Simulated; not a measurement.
# Nudged elastic band run: CH₅FN

Input file:

```yaml
crystal:
  periodic: [false, false, false]
  atoms:
    - { symbol: H, position_ang: [-0.421544, -0.702203, 0.625164] }
    - { symbol: C, position_ang: [-1.263168, -0.289493, 0.052267] }
    - { symbol: F, position_ang: [-0.774948, 0.617957, -0.866537] }
    - { symbol: "N", position_ang: [1.991942, 0.115329, 0.279543] }
    - { symbol: H, position_ang: [-1.789811, -1.094795, -0.48] }
    - { symbol: H, position_ang: [-1.963194, 0.222025, 0.728978] }
    - { symbol: H, position_ang: [1.332351, 0.568222, -0.373021] }
    - { symbol: H, position_ang: [2.888272, 0.562858, 0.033508] }
magnetization:
  spin_polarized: true
  initial_magnetization: 1
basis:
  gaussian: { orbitals: def2-SVP }
hamiltonian:
  xc: r2scanh
neb:
  order_check: false
  images: 7
  f_tol: 0.03
  max_iterations: 60
  final_atoms:
    - { symbol: H, position_ang: [0.90526338, 0.69834467, -0.26173497] }
    - { symbol: C, position_ang: [-1.7000818, -0.27304534, 0.03875425] }
    - { symbol: F, position_ang: [-1.39279189, 0.9944755, -0.26919909] }
    - { symbol: "N", position_ang: [1.50314755, -0.09580586, -0.03619694] }
    - { symbol: H, position_ang: [-0.83412434, -0.90977984, 0.22752138] }
    - { symbol: H, position_ang: [-2.70337228, -0.40977999, 0.44532658] }
    - { symbol: H, position_ang: [2.10008108, -0.23195561, -0.85012551] }
    - { symbol: H, position_ang: [2.12177829, 0.22744648, 0.7055563] }
  initial_path:
    images:
      - { positions_ang: [[-0.421544, -0.702203, 0.625164], [-1.263168, -0.289493, 0.052267], [-0.774948, 0.617957, -0.866537], [1.991942, 0.115329, 0.279543], [-1.789811, -1.094795, -0.48], [-1.963194, 0.222025, 0.728978], [1.332351, 0.568222, -0.373021], [2.888272, 0.562858, 0.033508]] }
      - { positions_ang: [[-0.25054925, -0.56563645, 0.45794716], [-1.22992786, -0.26226273, 0.04121479], [-0.97082301, 0.60377151, -0.90789995], [1.8942814, 0.05955224, 0.19785718], [-1.68883643, -1.1275235, -0.39249029], [-1.83143256, 0.23413213, 0.78340274], [1.45268162, 0.60334902, -0.43360755], [2.6245061, 0.45451777, 0.25347791]] }
      - { positions_ang: [[-0.0795545, -0.42906991, 0.29073033], [-1.19668771, -0.23503246, 0.03016258], [-1.16669801, 0.58958602, -0.9492629], [1.79662079, 0.00377548, 0.11617137], [-1.58786187, -1.16025199, -0.30498059], [-1.69967113, 0.24623926, 0.83782748], [1.57301223, 0.63847605, -0.4941941], [2.3607402, 0.34617755, 0.47344782]] }
      - { positions_ang: [[0.09144025, -0.29250336, 0.12351349], [-1.16344757, -0.20780218, 0.01911038], [-1.36257302, 0.57540053, -0.99062586], [1.69896019, -0.05200128, 0.03448555], [-1.4868873, -1.19298049, -0.21747088], [-1.56790969, 0.25834639, 0.89225222], [1.69334285, 0.67360307, -0.55478065], [2.0969743, 0.23783732, 0.69341774]] }
      - { positions_ang: [[0.26243499, -0.15593681, -0.04370335], [-1.13020743, -0.18057191, 0.00805817], [-1.55844802, 0.56121504, -1.03198881], [1.60129959, -0.10777804, -0.04720026], [-1.38591273, -1.22570899, -0.12996117], [-1.43614825, 0.27045352, 0.94667697], [1.81367346, 0.70873009, -0.61536719], [1.8332084, 0.1294971, 0.91338765]] }
      - { positions_ang: [[0.42314209, 0.05763356, -0.09821125], [-1.27267602, -0.20369027, 0.01573219], [-1.51703399, 0.66953016, -0.84129138], [1.57676158, -0.10478499, -0.04444943], [-1.24796563, -1.1467267, -0.04059053], [-1.75295426, 0.10039514, 0.82133937], [1.88527537, 0.47355867, -0.67405677], [1.90535087, 0.15398444, 0.86142981]] }
      - { positions_ang: [[0.58384919, 0.27120393, -0.15271916], [-1.41514461, -0.22680863, 0.02340621], [-1.47561996, 0.77784527, -0.65059395], [1.55222357, -0.10179195, -0.0416986], [-1.11001853, -1.06774442, 0.04878011], [-2.06976026, -0.06966323, 0.69600177], [1.95687727, 0.23838724, -0.73274635], [1.97749334, 0.17847179, 0.80947197]] }
      - { positions_ang: [[0.74455628, 0.4847743, -0.20722706], [-1.55761321, -0.24992699, 0.03108023], [-1.43420592, 0.88616039, -0.45989652], [1.52768556, -0.09879891, -0.03894777], [-0.97207144, -0.98876213, 0.13815074], [-2.38656627, -0.23972161, 0.57066418], [2.02847917, 0.00321582, -0.79143593], [2.04963582, 0.20295913, 0.75751414]] }
      - { positions_ang: [[0.90526338, 0.69834467, -0.26173497], [-1.7000818, -0.27304534, 0.03875425], [-1.39279189, 0.9944755, -0.26919909], [1.50314755, -0.09580586, -0.03619694], [-0.83412434, -0.90977984, 0.22752138], [-2.70337228, -0.40977999, 0.44532658], [2.10008108, -0.23195561, -0.85012551], [2.12177829, 0.22744648, 0.7055563]] }
```

Run as:

```bash
$ dft run input.yaml --threads 2 --pin off --max-ram 3072MiB --backend cpu --events-out ev --progress --plain --runs-dir out
```

Output, in part (warnings, iteration lines, the closing report on the highest movable image, with atoms numbered from 0):

```
NEB end point (image 0): max|allowed force component| = 2.562e-2 eV/Å (the criterion of neb.relax_end_points is 1.000e-2)
NEB end point (image 8): max|allowed force component| = 1.298e-2 eV/Å (the criterion of neb.relax_end_points is 1.000e-2)
NEB iter   1: max|band force component| = 2.310e1 eV/Å  barrier→ = 4.1724 eV  barrier← = 4.4765 eV  Δτ_max = 0.2000 Å  (253 SCF iters)
NEB iter   2: max|band force component| = 2.440e0 eV/Å  barrier→ = 0.4675 eV  barrier← = 0.7716 eV  Δτ_max = 0.1980 Å  (239 SCF iters)
NEB iter   3: max|band force component| = 1.694e0 eV/Å  barrier→ = 0.4379 eV  barrier← = 0.7421 eV  Δτ_max = 0.1997 Å  (236 SCF iters)
NEB iter   4: max|band force component| = 9.617e-1 eV/Å  barrier→ = 0.3986 eV  barrier← = 0.7028 eV  Δτ_max = 0.2000 Å  (228 SCF iters)
NEB iter   5: max|band force component| = 2.050e0 eV/Å  barrier→ = 0.2712 eV  barrier← = 0.5754 eV  Δτ_max = 0.1001 Å  (233 SCF iters)
NEB iter   6: max|band force component| = 1.344e0 eV/Å  barrier→ = 0.1987 eV  barrier← = 0.5028 eV  Δτ_max = 0.1004 Å  (215 SCF iters)
NEB iter   7: max|band force component| = 6.777e-1 eV/Å  barrier→ = 0.1688 eV  barrier← = 0.4730 eV  Δτ_max = 0.1992 Å  (215 SCF iters)
NEB iter   8: max|band force component| = 1.556e0 eV/Å  barrier→ = 0.1456 eV  barrier← = 0.4498 eV  Δτ_max = 0.1005 Å  (218 SCF iters)
NEB iter   9: max|band force component| = 3.150e-1 eV/Å  barrier→ = 0.1363 eV  barrier← = 0.4404 eV  CI = image 3  Δτ_max = 0.1963 Å  (220 SCF iters)
NEB iter  10: max|band force component| = 3.085e-1 eV/Å  barrier→ = 0.1218 eV  barrier← = 0.4260 eV  CI = image 3  Δτ_max = 0.1004 Å  (219 SCF iters)
NEB iter  11: max|band force component| = 3.823e-1 eV/Å  barrier→ = 0.1273 eV  barrier← = 0.4314 eV  CI = image 3  Δτ_max = 0.1006 Å  (219 SCF iters)
NEB iter  12: max|band force component| = 4.633e-1 eV/Å  barrier→ = 0.1422 eV  barrier← = 0.4463 eV  CI = image 3  Δτ_max = 0.2000 Å  (214 SCF iters)
NEB iter  13: max|band force component| = 4.421e-1 eV/Å  barrier→ = 0.1604 eV  barrier← = 0.4645 eV  CI = image 3  Δτ_max = 0.2000 Å  (223 SCF iters)
NEB iter  14: max|band force component| = 6.499e-1 eV/Å  barrier→ = 0.1991 eV  barrier← = 0.5032 eV  CI = image 3  Δτ_max = 0.2000 Å  (229 SCF iters)
NEB iter  15: max|band force component| = 7.163e-1 eV/Å  barrier→ = 0.2962 eV  barrier← = 0.6004 eV  CI = image 3  Δτ_max = 0.1991 Å  (218 SCF iters)
NEB iter  16: max|band force component| = 9.274e-1 eV/Å  barrier→ = 0.6339 eV  barrier← = 0.9380 eV  CI = image 3  Δτ_max = 0.1014 Å  (220 SCF iters)
NEB iter  17: max|band force component| = 7.408e-1 eV/Å  barrier→ = 0.5191 eV  barrier← = 0.8233 eV  CI = image 3  Δτ_max = 0.1015 Å  (220 SCF iters)
NEB iter  18: max|band force component| = 1.981e-1 eV/Å  barrier→ = 0.4218 eV  barrier← = 0.7259 eV  CI = image 3  Δτ_max = 0.1392 Å  (219 SCF iters)
NEB iter  19: max|band force component| = 5.195e-1 eV/Å  barrier→ = 0.4171 eV  barrier← = 0.7212 eV  CI = image 3  Δτ_max = 0.0585 Å  (217 SCF iters)
NEB iter  20: max|band force component| = 6.542e-2 eV/Å  barrier→ = 0.4063 eV  barrier← = 0.7104 eV  CI = image 3  Δτ_max = 0.0698 Å  (213 SCF iters)
NEB iter  21: max|band force component| = 2.139e-2 eV/Å  barrier→ = 0.4048 eV  barrier← = 0.7089 eV  CI = image 3  Δτ_max = 0.0000 Å  (412 SCF iters)
Total energy: -5315.45268967 eV, -195.3392834022 hartree
Atom 0 at     0.255842    -0.312263     0.207202 Å, force     0.008080    -0.015659     0.006557 eV/Å
Atom 1 at    -1.017778    -0.161020     0.017622 Å, force    -0.001788     0.021353    -0.011751 eV/Å
Atom 2 at    -1.222626     0.953666    -0.725164 Å, force    -0.002805    -0.010734     0.006189 eV/Å
Atom 3 at     1.544639    -0.162489     0.202548 Å, force    -0.021529     0.013553    -0.014733 eV/Å
Atom 4 at    -1.338242    -1.065281    -0.519872 Å, force    -0.004680    -0.000751     0.000396 eV/Å
Atom 5 at    -1.463543    -0.062946     1.018010 Å, force     0.004420    -0.002105     0.004624 eV/Å
Atom 6 at     1.655858     0.025928    -0.802505 Å, force     0.019029    -0.003024     0.009909 eV/Å
Atom 7 at     1.585749     0.784304     0.602061 Å, force    -0.000726    -0.002633    -0.001191 eV/Å
Dipole moment:    -0.101361     0.041599    -0.000127 e Å
```

It converged. The profile has 2 maxima (images 3, 6) with wells between them (image 4): this band takes more than one step, which may be the mechanism or a detour left from its start path. A vibrational analysis at the climbing image gives one clearly imaginary mode, 1559i cm⁻¹: a first-order saddle point.

Final band (atoms are numbered from 1 in the order of the input):

```csv
image,path coordinate (Å),energy (kJ/mol),H1–C2 (Å),H1–N4 (Å)
0,0.00,0.0,1.10,2.57
1,0.90,1.8,1.10,2.49
2,1.80,5.8,1.10,2.15
3,2.69,39.1,1.30,1.30
4,3.94,-19.7,2.65,1.02
5,5.19,-19.0,2.87,1.02
6,6.43,-18.2,2.94,1.02
7,7.68,-24.1,2.80,1.02
8,8.93,-29.3,2.80,1.02
```

Time of the run: 8.5 min on 2 threads of Arm Neoverse N1, with other jobs on the host, peak memory 0.19 GiB.
